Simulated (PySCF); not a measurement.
# Structure from NMR data

Molecular formula: C5HN. Simulated spectra:

¹H NMR (400 MHz, computed): δ 1.34 (s, 1H).

¹³C{¹H} NMR (computed): δ 112.3 (C), 76.2 (CH), 73.6 (C), 71.7 (C), 54.8 (C).

PySCF calculation with spin–spin couplings from B3LYP/pcJ-1, PBE0/pcSseg-1 with gauge-including orbitals and GFN2-xTB structure; non-relativistic Hamiltonian, one conformer, gas phase.

Chemical shifts δ = σref − σ; ¹H (σref 31.72) and ¹³C (σref 186.93) against TMS, all at this level.

**Question.** Propose a structure and justify it.

**Answer.** 
- The formula gives 6 degrees of unsaturation (no ring in the answer).
- 5 carbon signals for 5 carbons: no two carbons are equivalent.
- Carbon types of the structure: 4 × C, 1 × CH, which accounts for all hydrogens.
- δC 112.3: nitrile carbon; this is the usual window of a C≡N carbon, which has no attached hydrogen.
- δC 76.2: terminal alkyne carbon; the triple bond shields along its axis, which puts it between sp3 and sp2 carbons.
- δC 73.6, 71.7, 54.8: alkyne carbon; sp carbons lie upfield of alkene carbons because the cylindrical π system leaves one tensor component strongly shielded.
- δH 1.34: hydrogen on a terminal alkyne carbon; it lies on the axis of the triple bond, in its shielding cone.

These data were computed for penta-2,4-diynenitrile.

The shifts were computed for this structure.

Shifts are as computed. Against solution values, carbons near 30 ppm lie about +3 ppm off and those near 130 ppm about +5 ppm. Of 1211 compounds with measured shifts, 218 miss one by over three times the rms of a fit or turn the order of signals round; such compounds aren't used in these exercises.

Wall-clock times with 7 atoms in the input: PBE0/pcSseg-1 NMR shielding, 5.9 s; B3LYP/pcJ-1 indirect spin-spin coupling, 19 s. They ran on one thread (processor not recorded). This isn't a like-for-like benchmark.
